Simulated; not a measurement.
Litharge SnO was calculated with G0W0@HSE06 (unnamed code hard PAW, contour deformation).

The cell has the measured lattice parameters. Conventional cell: a = 3.8010 Å, b = 3.8010 Å, c = 4.8350 Å, α = 90.00°, β = 90.00°, γ = 90.00°.

The quasiparticle gap at Γ at a fixed k mesh 2×2×2:

```
response cutoff           value (eV)
------------------------  ----------
150 eV, 535 empty bands        3.023
200 eV, 824 empty bands        3.069
250 eV, 1152 empty bands       3.093
300 eV, 1514 empty bands       3.104
```

Question: Taking the value to converge with the response cutoff E as E^(−3/2), extrapolate from the last two rows.

Answer: With y = y∞ + c/w and weights w = 3953 and 5196 for the last two rows, y∞ = (w2 y2 − w1 y1)/(w2 − w1) = (5196 × 3.104 − 3953 × 3.093)/1243 = 3.139 eV, which lies 0.035 beyond the last row. Successive pairs of rows give 3.154, 3.153, 3.139. The limit also hangs on the law assumed, so its last digits aren't firm.

The other settings are not extrapolated, so this is the limit in one setting alone.

The smallest gap on this mesh is 0.67 eV at the 300 eV cutoff. It is indirect, from the valence band top at Γ to the conduction band bottom at M.

Spin–orbit coupling is not included.

Note: filled d or f shells below the valence bands can shift G0W0 gaps through exchange with them, which wasn't tested here. Note: GW on a hybrid start was not checked against another program.
